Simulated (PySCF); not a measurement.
Rock-salt KI was calculated with G0W0@PBE (PySCF, GTH pseudopotentials, Gaussian basis, analytic continuation).

The same calculation (at the measured cell, 44.090 Å³/atom) with different numerical settings; throughout: k mesh 2×2×2:

```csv
run,basis,gap over the k-points evaluated (eV)
1,DZ,6.093
2,QZ,5.817
```

In the column gap over the k-points evaluated (eV) the first row differs from the last by +0.276.

The last row is no converged limit: the k mesh is coarse and the gap isn't extrapolated over it.

Spin–orbit coupling is not included.
